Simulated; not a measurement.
For Ge (P6₃/mmc, No. 194, 4 atoms in the cell; start mp-1007760; another form than the element's usual one), PBE (PAW) gives:

| Item | Result |
|---|---|
| equilibrium lattice constant a | 4.058 Å |
| c axis length | 6.693 Å |

### Question
What does PBE-D3(BJ) (plane waves, PAW) give for the same quantities?

### Answer

- lattice constant a: 4.014 Å (falls by 1.1 %)
- lattice parameter c: 6.625 Å (falls by 1.0 %)

Changes are worked out from the printed values.

Unless a cell is named, each level is at its own relaxed cell (PBE 23.86, PBE-D3(BJ) 23.11 Å³/atom).

Caveats: the relaxation could not lower the start's symmetry, so the cell can be a saddle point above a distorted one (PBE, PBE-D3(BJ)). The program's density-functional and Hartree–Fock values are scalar-relativistic unless marked +SOC, with PAW data made under PBE.

A start named mp-… is a Materials Project structure, which need not be a measured phase.
